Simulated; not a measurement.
Job for the program: R-B3LYP/def2-TZVPPD on PH3 (SMILES P). Files ending in .json are basis or fitting sets from the Basis Set Exchange.

Input:
```yaml
crystal:
  periodic: [false, false, false]
  atoms:
    - {symbol: P, position_ang: [0.11565038, 0.07616293, -0.17248011]}
    - {symbol: H, position_ang: [-0.63776474, 1.26483832, -0.00582678]}
    - {symbol: H, position_ang: [0.20601362, 0.21841078, -1.58161171]}
    - {symbol: H, position_ang: [-1.03240589, -0.75251457, -0.23360111]}
basis:
  gaussian:
    orbitals: def2-TZVPPD.json
hamiltonian:
  xc: {name: B3LYP}
scf: {lower_state_search: off}
```

**Question.** What total energy does the run end on?

**Answer.** -343.1778 hartree.
